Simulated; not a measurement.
Spinel ZnGa₂O₄, treated with PBE (plane waves, PAW).

Numerical settings: plane-wave cutoff 520 eV, 8×8×8 k mesh, Fermi–Dirac smearing 0.01 eV, scalar-relativistic PAW data made under PBE.

Response to compression and expansion:

Shape and atoms are relaxed at each volume.

```tsv
V (Å³/atom)	P (GPa)	direct gap at Γ (eV)	smallest gap on the k mesh (eV)
10.335	7.57	2.795	2.608
10.551	3.57	2.650	2.468
10.766	0.00	2.511	2.332
10.981	-3.20	2.376	2.200
11.197	-6.06	2.245	2.073
```

The fundamental gap (2.33 eV at the equilibrium volume, with added k points) lies elsewhere than Γ–Γ.

Note: the bulk modulus comes from volumes at which shape and atoms were relaxed.

Spin–orbit coupling is not included.
